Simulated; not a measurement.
```yaml
crystal:
  periodic: [false, false, false]
  atoms:
    - {symbol: C, position_ang: [0.037467, -1.171864, -0.566531]}
    - {symbol: C, position_ang: [0.550259, 0.045142, 0.024928]}
    - {symbol: F, position_ang: [1.912278, 0.142877, 0.109589]}
    - {symbol: C, position_ang: [-0.149661, 1.116094, 0.440897]}
    - {symbol: N, position_ang: [-0.810356, 2.159809, 0.593277]}
    - {symbol: H, position_ang: [-1.075048, -1.119487, -0.676286]}
    - {symbol: H, position_ang: [0.246093, -2.015156, 0.073001]}
    - {symbol: H, position_ang: [0.413217, -1.299457, -1.581660]}
    - {symbol: H, position_ang: [-1.189037, 2.222194, 1.645997]}
basis:
  gaussian: {orbitals: def2-TZVPP}
hamiltonian: {xc: {name: HF}}
correlation: {active_space: {window: {electrons: 3, orbitals: 2}}}
output: {forces: true}
```

```sh
$ dft run in.yaml --threads 2 --pin off --events-out ev --progress --plain --max-ram 4352MiB
```

(1) How does the program answer? (Best estimate.)

Results:

(1) Computed: The run stopped with an error.
```
Functional definition: HF
1291 factors; integrals over basis functions are off by at most 1.1e-3 eV
mean field evaluation 1: about -7339.7384 eV, gradient 3.3e1 eV
mean field evaluation 2: about -7340.0080 eV, gradient 3.3e1 eV
mean field evaluation 4: about -7342.7158 eV, gradient 5.2e0 eV
mean field evaluation 8: about -7342.7962 eV, gradient 4.1e-1 eV
mean field evaluation 16: about -7342.7977 eV, gradient 1.4e-6 eV
mean field -7342.79767476 eV, -269.8428374203 hartree, gradient 1.4e-6 eV, S^2 0.000000; 0 other end points of the search recorded, 0 dependent functions left out
reference -7342.79767476 eV, -269.8428374203 hartree; 19, 19 occupied and 192, 192 virtual orbitals, 1291 factors
Error: 3 electrons in 2 orbitals form no window around the highest filled level of the reference
```

The run that failed lasted 2.5 s of wall time on 2 threads of Arm Neoverse V2. The host was shared with other jobs. The program was a development build.
